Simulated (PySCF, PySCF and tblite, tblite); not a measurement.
# C₅H₁₀: a scan of ring puckering, part 3 of 4

PySCF and tblite. Atoms count from 0. Earlier steps stand in the parts before.

## 16. Couplings, coordinate held at -34.1: B3LYP/6-31G*+pcJ-1

The job: settings as JSON, then the geometry in Å.

```
{"job": {"kind": "j", "xc": "B3LYP", "basis": {"default": "6-31G*", "H": "pcJ-1"}, "nuclei": ["H"], "every": 2, "pop": false}, "charge": 0, "multiplicity": 1}
C     -1.482258     0.793396    -0.079543
C     -0.611198    -0.443370    -0.116969
C      0.412650    -0.623287     1.013541
C      1.327393     0.284994     0.186181
C      0.676082    -0.377391    -1.027747
H     -2.219892     0.697753     0.715786
H     -2.012183     0.898283    -1.024639
H     -0.915550     1.702475     0.093942
H     -1.254079    -1.311164    -0.303507
H      0.125791    -0.284359     2.011575
H      0.785178    -1.640545     1.065161
H      2.405660     0.158945     0.308262
H      1.081579     1.334075     0.281919
H      0.609117     0.197050    -1.951692
H      1.070539    -1.366168    -1.226939
```

Standard output:

```text
coarse grid: 11632 points
cycle   1  E = -196.5119019105  dE =  4.630e-01  |g| = 4.476e-01  |ddm| = 2.977e+00
cycle   2  E = -196.4814619169  dE =  3.044e-02  |g| = 5.709e-01  |ddm| = 9.953e-01
cycle   3  E = -196.5685268173  dE = -8.706e-02  |g| = 4.163e-02  |ddm| = 5.809e-01
cycle   4  E = -196.5688421994  dE = -3.154e-04  |g| = 1.790e-02  |ddm| = 5.465e-02
cycle   5  E = -196.5689134345  dE = -7.124e-05  |g| = 4.984e-03  |ddm| = 1.716e-02
cycle   6  E = -196.5689194824  dE = -6.048e-06  |g| = 5.428e-04  |ddm| = 4.606e-03
final grid: 109760 points
cycle   7  E = -196.5297450855  dE = -4.162e-05  |g| = 7.296e-03  |ddm| = 2.823e-02
cycle   8  E = -196.5297353535  dE =  9.732e-06  |g| = 9.543e-03  |ddm| = 1.525e-02
cycle   9  E = -196.5297589812  dE = -2.363e-05  |g| = 4.046e-04  |ddm| = 9.133e-03
cycle  10  E = -196.5297590104  dE = -2.927e-08  |g| = 1.930e-04  |ddm| = 5.204e-04
cycle  11  E = -196.5297590193  dE = -8.812e-09  |g| = 3.096e-05  |ddm| = 1.632e-04
cycle  12  E = -196.5297590195  dE = -2.275e-10  |g| = 5.727e-06  |ddm| = 3.271e-05
converged SCF energy = -196.5297590195

Indirect spin-spin couplings (Hz)
  i      j    bonds     total        FC       PSO       DSO        SD
  5 H    6 H    2    -14.525   -14.032     2.162    -2.654         -
  5 H    7 H    2    -13.925   -13.457     2.033    -2.502         -
  5 H    8 H    3      4.132     4.207     0.280    -0.355         -
  5 H   10 H    4     -0.575    -0.161     0.907    -1.322         -
  5 H   11 H    5     -0.617    -0.136     1.117    -1.598         -
  5 H   13 H    4     -0.998    -0.503     1.141    -1.635         -
  5 H   14 H    4      0.463     0.983     1.265    -1.785         -
  6 H    7 H    2    -13.825   -13.350     2.037    -2.512         -
  6 H    8 H    3      4.096     4.162     0.257    -0.323         -
  6 H    9 H    4     -0.923    -0.418     1.158    -1.663         -
  6 H   10 H    4      0.527     1.053     1.276    -1.803         -
  6 H   11 H    5     -0.594    -0.111     1.120    -1.603         -
  6 H   14 H    4     -0.469    -0.067     0.883    -1.286         -
  7 H    8 H    3     14.785    15.721     1.896    -2.832         -
  7 H    9 H    4     -0.184    -0.229    -0.151     0.196         -
  7 H   10 H    4     -1.146    -0.558     1.259    -1.848         -
  7 H   11 H    5     -0.585    -0.274     0.747    -1.059         -
  7 H   12 H    5      0.574    -0.426    -2.413     3.413         -
  7 H   13 H    4     -0.165    -0.217    -0.162     0.213         -
  7 H   14 H    4     -1.070    -0.490     1.240    -1.820         -
  8 H    9 H    3     -0.120     0.363     1.077    -1.560         -
  8 H   10 H    3      7.170     7.108     0.101    -0.040         -
  8 H   11 H    4      5.700     6.355     1.508    -2.163         -
  8 H   12 H    4     -1.242    -0.479     1.528    -2.291         -
  8 H   13 H    3     -0.101     0.360     1.039    -1.499         -
  8 H   14 H    3      6.210     6.140     0.090    -0.020         -
  9 H   10 H    2     -9.696    -9.267     1.978    -2.407         -
  9 H   11 H    3     -0.217     0.280     1.060    -1.557         -
  9 H   12 H    3      6.009     6.072     0.268    -0.331         -
  9 H   13 H    4      9.068     9.755     1.581    -2.269         -
  9 H   14 H    4     -0.427     0.275     1.482    -2.183         -
 10 H   11 H    3      6.189     6.257     0.312    -0.380         -
 10 H   12 H    3     11.422    12.372     1.943    -2.893         -
 10 H   13 H    4     -0.258     0.448     1.481    -2.187         -
 10 H   14 H    4      0.607     0.151    -0.939     1.394         -
 11 H   12 H    2    -10.320    -9.930     1.970    -2.360         -
 11 H   13 H    3     -0.258     0.257     1.091    -1.606         -
 11 H   14 H    3      6.181     6.255     0.337    -0.412         -
 12 H   13 H    3      6.087     6.145     0.268    -0.326         -
 12 H   14 H    3     11.526    12.480     1.945    -2.900         -
 13 H   14 H    2     -8.922    -8.452     2.026    -2.495         -
```

It took 13 s on 1 thread of Arm Neoverse V2, shared host; peak memory 0.79 GiB.

This run: HOMO -7.80 eV, LUMO 1.44 eV; dipole 0.10 D.

## 17. Couplings, coordinate held at -7.9: B3LYP/6-31G*+pcJ-1

The job: settings as JSON, then the geometry in Å.

```
{"job": {"kind": "j", "xc": "B3LYP", "basis": {"default": "6-31G*", "H": "pcJ-1"}, "nuclei": ["H"], "every": 2, "pop": false}, "charge": 0, "multiplicity": 1}
C     -1.623846     0.625637    -0.121725
C     -0.560129    -0.458406    -0.126795
C      0.385363    -0.425364     1.089460
C      1.524521     0.070955     0.186211
C      0.640336    -0.165708    -1.047600
H     -2.352200     0.441132     0.665715
H     -2.146654     0.651089    -1.075993
H     -1.171953     1.600040     0.049424
H     -1.030531    -1.428533    -0.300811
H      0.086613     0.255481     1.884251
H      0.572923    -1.406453     1.520971
H      2.439307    -0.517233     0.224481
H      1.777682     1.117731     0.343026
H      0.515438     0.692399    -1.705298
H      0.950215    -1.021575    -1.643803
```

Standard output:

```text
coarse grid: 11632 points
cycle   1  E = -196.5198454669  dE =  4.232e-01  |g| = 4.561e-01  |ddm| = 3.008e+00
cycle   2  E = -196.4900039791  dE =  2.984e-02  |g| = 5.735e-01  |ddm| = 1.008e+00
cycle   3  E = -196.5788298157  dE = -8.883e-02  |g| = 3.982e-02  |ddm| = 5.867e-01
cycle   4  E = -196.5791213331  dE = -2.915e-04  |g| = 1.700e-02  |ddm| = 5.173e-02
cycle   5  E = -196.5791853918  dE = -6.406e-05  |g| = 4.953e-03  |ddm| = 1.653e-02
cycle   6  E = -196.5791913960  dE = -6.004e-06  |g| = 4.778e-04  |ddm| = 4.554e-03
final grid: 109760 points
cycle   7  E = -196.5415426846  dE = -4.481e-05  |g| = 7.360e-03  |ddm| = 2.939e-02
cycle   8  E = -196.5415336135  dE =  9.071e-06  |g| = 9.425e-03  |ddm| = 1.511e-02
cycle   9  E = -196.5415569636  dE = -2.335e-05  |g| = 4.025e-04  |ddm| = 9.024e-03
cycle  10  E = -196.5415569936  dE = -2.999e-08  |g| = 1.838e-04  |ddm| = 5.056e-04
cycle  11  E = -196.5415570016  dE = -7.948e-09  |g| = 3.292e-05  |ddm| = 1.570e-04
cycle  12  E = -196.5415570018  dE = -2.630e-10  |g| = 4.726e-06  |ddm| = 3.745e-05
converged SCF energy = -196.5415570018

Indirect spin-spin couplings (Hz)
  i      j    bonds     total        FC       PSO       DSO        SD
  5 H    6 H    2    -13.713   -13.212     2.183    -2.685         -
  5 H    7 H    2    -13.312   -12.831     2.076    -2.557         -
  5 H    8 H    3      3.888     3.985     0.338    -0.434         -
  5 H   10 H    4     -0.564    -0.293     0.548    -0.819         -
  5 H   11 H    5     -0.538    -0.081     1.080    -1.538         -
  5 H   12 H    5     -0.201     0.105     0.687    -0.993         -
  5 H   13 H    4     -0.264     0.222     1.138    -1.624         -
  5 H   14 H    4      0.442     0.964     1.239    -1.762         -
  6 H    7 H    2    -13.286   -12.803     2.078    -2.561         -
  6 H    8 H    3      3.917     4.011     0.335    -0.429         -
  6 H    9 H    4     -0.262     0.225     1.138    -1.625         -
  6 H   10 H    4      0.446     0.968     1.238    -1.761         -
  6 H   11 H    5     -0.540    -0.082     1.081    -1.538         -
  6 H   12 H    5     -0.201     0.105     0.688    -0.995         -
  6 H   14 H    4     -0.565    -0.294     0.548    -0.819         -
  7 H    8 H    3     13.927    14.872     1.905    -2.850         -
  7 H   10 H    4     -0.765    -0.232     1.157    -1.691         -
  7 H   11 H    5     -0.431    -0.011     0.918    -1.338         -
  7 H   12 H    5      0.412     0.116    -0.758     1.055         -
  7 H   14 H    4     -0.765    -0.232     1.156    -1.689         -
  8 H    9 H    3      3.177     3.819     1.426    -2.067         -
  8 H   10 H    3     10.326    10.157    -0.046     0.215         -
  8 H   11 H    4      1.002     1.472     0.965    -1.434         -
  8 H   12 H    4     -1.826    -1.049     1.573    -2.350         -
  8 H   13 H    3      3.184     3.826     1.427    -2.069         -
  8 H   14 H    3     10.313    10.144    -0.045     0.214         -
  9 H   10 H    2    -13.139   -12.739     1.957    -2.358         -
  9 H   11 H    3      3.740     4.410     1.428    -2.099         -
  9 H   12 H    3     11.655    11.541     0.026     0.088         -
  9 H   13 H    4      1.625     2.134     1.031    -1.541         -
  9 H   14 H    4     -1.960    -1.180     1.575    -2.355         -
 10 H   11 H    3     11.648    11.550     0.075     0.024         -
 10 H   12 H    3      8.221     9.020     1.680    -2.479         -
 10 H   13 H    4     -1.962    -1.183     1.575    -2.355         -
 10 H   14 H    4     -0.245     0.006     0.455    -0.706         -
 11 H   12 H    2    -13.286   -12.859     2.022    -2.449         -
 11 H   13 H    3      3.750     4.421     1.429    -2.100         -
 11 H   14 H    3     11.637    11.540     0.077     0.020         -
 12 H   13 H    3     11.670    11.554     0.022     0.094         -
 12 H   14 H    3      8.204     9.002     1.679    -2.478         -
 13 H   14 H    2    -13.140   -12.739     1.957    -2.358         -
```

Wall time 13 s (1 thread of Arm Neoverse V2, shared host); peak memory 0.79 GiB.

Key values: HOMO -7.88 eV, LUMO 1.35 eV; dipole 0.10 D.

## 18. Couplings, coordinate held at 22.7: B3LYP/6-31G*+pcJ-1

The job: settings as JSON, then the geometry in Å.

```
{"job": {"kind": "j", "xc": "B3LYP", "basis": {"default": "6-31G*", "H": "pcJ-1"}, "nuclei": ["H"], "every": 2, "pop": false}, "charge": 0, "multiplicity": 1}
C     -1.797359     0.389504    -0.168132
C     -0.485853    -0.369926    -0.104742
C      0.429392    -0.133376     1.108696
C      1.626788    -0.253658     0.157742
C      0.680262     0.121233    -0.989520
H     -2.479129     0.038207     0.604311
H     -2.273051     0.248970    -1.137007
H     -1.628618     1.454337    -0.019130
H     -0.660492    -1.436367    -0.255926
H      0.321405     0.876638     1.497256
H      0.367743    -0.844554     1.930636
H      1.980518    -1.278743     0.075412
H      2.473671     0.406155     0.338338
H      0.635765     1.196868    -1.143998
H      0.828635    -0.376509    -1.946325
```

Standard output:

```text
coarse grid: 11632 points
cycle   1  E = -196.5216242727  dE =  4.384e-01  |g| = 4.547e-01  |ddm| = 2.984e+00
cycle   2  E = -196.4938971060  dE =  2.773e-02  |g| = 5.655e-01  |ddm| = 1.006e+00
cycle   3  E = -196.5803933596  dE = -8.650e-02  |g| = 3.953e-02  |ddm| = 5.835e-01
cycle   4  E = -196.5806680138  dE = -2.747e-04  |g| = 1.889e-02  |ddm| = 5.300e-02
cycle   5  E = -196.5807500157  dE = -8.200e-05  |g| = 4.281e-03  |ddm| = 1.731e-02
cycle   6  E = -196.5807545040  dE = -4.488e-06  |g| = 4.069e-04  |ddm| = 4.050e-03
final grid: 109760 points
cycle   7  E = -196.5428227837  dE = -4.046e-05  |g| = 7.272e-03  |ddm| = 2.582e-02
cycle   8  E = -196.5428144448  dE =  8.339e-06  |g| = 9.204e-03  |ddm| = 1.498e-02
cycle   9  E = -196.5428367505  dE = -2.231e-05  |g| = 4.362e-04  |ddm| = 8.955e-03
cycle  10  E = -196.5428367873  dE = -3.680e-08  |g| = 1.886e-04  |ddm| = 5.337e-04
cycle  11  E = -196.5428367958  dE = -8.481e-09  |g| = 2.717e-05  |ddm| = 1.571e-04
cycle  12  E = -196.5428367960  dE = -1.796e-10  |g| = 3.379e-06  |ddm| = 3.083e-05
converged SCF energy = -196.5428367960

Indirect spin-spin couplings (Hz)
  i      j    bonds     total        FC       PSO       DSO        SD
  5 H    6 H    2    -14.253   -13.746     2.205    -2.712         -
  5 H    7 H    2    -13.398   -12.896     2.112    -2.614         -
  5 H    8 H    3      3.380     3.478     0.325    -0.423         -
  5 H    9 H    4     -0.400    -0.352     0.079    -0.127         -
  5 H   10 H    4     -0.315    -0.263     0.025    -0.077         -
  5 H   11 H    5     -0.300     0.041     0.870    -1.211         -
  5 H   12 H    5     -0.559    -0.166     0.978    -1.371         -
  5 H   13 H    4     -0.629    -0.170     1.062    -1.522         -
  5 H   14 H    4     -0.876    -0.375     1.149    -1.650         -
  6 H    7 H    2    -13.384   -12.882     2.113    -2.615         -
  6 H    8 H    3      3.379     3.475     0.322    -0.418         -
  6 H    9 H    4     -0.610    -0.149     1.064    -1.525         -
  6 H   10 H    4     -0.874    -0.372     1.152    -1.655         -
  6 H   11 H    5     -0.301     0.040     0.870    -1.211         -
  6 H   12 H    5     -0.567    -0.173     0.978    -1.371         -
  6 H   13 H    4     -0.395    -0.349     0.078    -0.124         -
  6 H   14 H    4     -0.309    -0.258     0.026    -0.077         -
  7 H    8 H    3     12.102    13.038     1.895    -2.831         -
  7 H   10 H    4     -0.559    -0.183     0.845    -1.221         -
  7 H   12 H    5     -0.470    -0.256     0.476    -0.690         -
  7 H   14 H    4     -0.557    -0.182     0.843    -1.219         -
  8 H    9 H    3      9.410    10.290     1.856    -2.736         -
  8 H   10 H    3      7.619     7.548     0.119    -0.048         -
  8 H   12 H    4     -1.685    -0.970     1.510    -2.226         -
  8 H   13 H    3      9.184    10.058     1.848    -2.722         -
  8 H   14 H    3      7.484     7.410     0.113    -0.038         -
  9 H   10 H    2    -11.134   -10.725     1.968    -2.378         -
  9 H   11 H    3     10.827    11.725     1.867    -2.765         -
  9 H   12 H    3      8.704     8.682     0.170    -0.147         -
  9 H   14 H    4     -1.545    -0.804     1.528    -2.269         -
 10 H   11 H    3      8.486     8.478     0.207    -0.199         -
 10 H   12 H    3      0.540     1.110     1.219    -1.788         -
 10 H   13 H    4     -1.557    -0.816     1.529    -2.269         -
 10 H   14 H    4      5.033     5.660     1.408    -2.034         -
 11 H   12 H    2    -11.237   -10.784     2.054    -2.508         -
 11 H   13 H    3     10.820    11.718     1.867    -2.765         -
 11 H   14 H    3      8.504     8.494     0.206    -0.197         -
 12 H   13 H    3      8.697     8.675     0.172    -0.151         -
 12 H   14 H    3      0.537     1.108     1.221    -1.792         -
 13 H   14 H    2    -11.005   -10.590     1.974    -2.389         -
```

Wall time 13 s (1 thread of Arm Neoverse V2, shared host); peak memory 0.79 GiB.

This run: HOMO -7.95 eV, LUMO 1.48 eV; dipole 0.11 D.

## 19. Couplings, coordinate held at -22.4: B3LYP/6-31G*+pcJ-1

The job: settings as JSON, then the geometry in Å.

```
{"job": {"kind": "j", "xc": "B3LYP", "basis": {"default": "6-31G*", "H": "pcJ-1"}, "nuclei": ["H"], "every": 2, "pop": false}, "charge": 0, "multiplicity": 1}
C     -1.524255     0.722779    -0.101136
C     -0.592031    -0.474131    -0.131436
C      0.388032    -0.542621     1.053037
C      1.410106     0.205850     0.187906
C      0.642550    -0.290936    -1.043926
H     -2.260242     0.607610     0.692367
H     -2.051938     0.814653    -1.048548
H     -0.972808     1.642404     0.073953
H     -1.174759    -1.381740    -0.311291
H      0.072035    -0.062350     1.978126
H      0.702897    -1.561374     1.264892
H      2.451089    -0.102813     0.276901
H      1.347981     1.284014     0.309216
H      0.536264     0.401207    -1.878173
H      1.025290    -1.241254    -1.407472
```

Standard output:

```text
coarse grid: 11632 points
cycle   1  E = -196.5193709144  dE =  4.418e-01  |g| = 4.542e-01  |ddm| = 2.982e+00
cycle   2  E = -196.4881228705  dE =  3.125e-02  |g| = 5.778e-01  |ddm| = 1.004e+00
cycle   3  E = -196.5777541787  dE = -8.963e-02  |g| = 4.019e-02  |ddm| = 5.860e-01
cycle   4  E = -196.5780511099  dE = -2.969e-04  |g| = 1.698e-02  |ddm| = 5.363e-02
cycle   5  E = -196.5781145846  dE = -6.347e-05  |g| = 5.037e-03  |ddm| = 1.658e-02
cycle   6  E = -196.5781207845  dE = -6.200e-06  |g| = 4.798e-04  |ddm| = 4.671e-03
final grid: 109760 points
cycle   7  E = -196.5405017884  dE = -4.712e-05  |g| = 7.260e-03  |ddm| = 3.240e-02
cycle   8  E = -196.5404928779  dE =  8.911e-06  |g| = 9.334e-03  |ddm| = 1.483e-02
cycle   9  E = -196.5405156799  dE = -2.280e-05  |g| = 4.465e-04  |ddm| = 8.914e-03
cycle  10  E = -196.5405157191  dE = -3.922e-08  |g| = 1.786e-04  |ddm| = 5.914e-04
cycle  11  E = -196.5405157265  dE = -7.331e-09  |g| = 4.192e-05  |ddm| = 1.611e-04
cycle  12  E = -196.5405157269  dE = -4.237e-10  |g| = 5.919e-06  |ddm| = 4.407e-05
converged SCF energy = -196.5405157269

Indirect spin-spin couplings (Hz)
  i      j    bonds     total        FC       PSO       DSO        SD
  5 H    6 H    2    -13.836   -13.338     2.169    -2.668         -
  5 H    7 H    2    -13.538   -13.064     2.046    -2.521         -
  5 H    8 H    3      3.906     3.999     0.326    -0.419         -
  5 H   10 H    4     -0.565    -0.195     0.791    -1.161         -
  5 H   11 H    5     -0.611    -0.131     1.120    -1.600         -
  5 H   13 H    4     -0.532    -0.035     1.153    -1.651         -
  5 H   14 H    4      0.875     1.406     1.280    -1.811         -
  6 H    7 H    2    -13.557   -13.082     2.045    -2.519         -
  6 H    8 H    3      3.908     3.999     0.321    -0.413         -
  6 H    9 H    4     -0.518    -0.018     1.156    -1.656         -
  6 H   10 H    4      0.884     1.416     1.282    -1.815         -
  6 H   11 H    5     -0.609    -0.129     1.120    -1.600         -
  6 H   14 H    4     -0.549    -0.181     0.787    -1.155         -
  7 H    8 H    3     14.404    15.347     1.900    -2.842         -
  7 H   10 H    4     -0.948    -0.374     1.235    -1.809         -
  7 H   11 H    5     -0.551    -0.186     0.825    -1.190         -
  7 H   12 H    5      0.727     0.013    -1.735     2.450         -
  7 H   14 H    4     -0.932    -0.359     1.231    -1.803         -
  8 H    9 H    3      0.684     1.221     1.205    -1.742         -
  8 H   10 H    3      8.580     8.472     0.039     0.069         -
  8 H   11 H    4      3.194     3.795     1.330    -1.931         -
  8 H   12 H    4     -1.736    -0.965     1.554    -2.325         -
  8 H   13 H    3      0.673     1.205     1.197    -1.729         -
  8 H   14 H    3      8.363     8.254     0.036     0.073         -
  9 H   10 H    2    -11.442   -11.023     1.979    -2.398         -
  9 H   11 H    3      0.733     1.298     1.214    -1.779         -
  9 H   12 H    3      8.723     8.691     0.135    -0.103         -
  9 H   13 H    4      5.366     6.005     1.405    -2.044         -
  9 H   14 H    4     -1.589    -0.846     1.531    -2.274         -
 10 H   11 H    3      8.858     8.835     0.179    -0.156         -
 10 H   12 H    3     10.842    11.735     1.853    -2.746         -
 10 H   13 H    4     -1.576    -0.833     1.531    -2.274         -
 11 H   12 H    2    -11.696   -11.279     2.006    -2.424         -
 11 H   13 H    3      0.725     1.291     1.217    -1.784         -
 11 H   14 H    3      8.848     8.826     0.183    -0.161         -
 12 H   13 H    3      8.731     8.697     0.135    -0.101         -
 12 H   14 H    3     10.827    11.720     1.853    -2.746         -
 13 H   14 H    2    -11.274   -10.847     1.986    -2.413         -
```

It took 13 s on 1 thread of Arm Neoverse V2, shared host; peak memory 0.79 GiB.

In short: HOMO -7.94 eV, LUMO 1.39 eV; dipole 0.07 D.

(Part 3 of 4 ends here.)
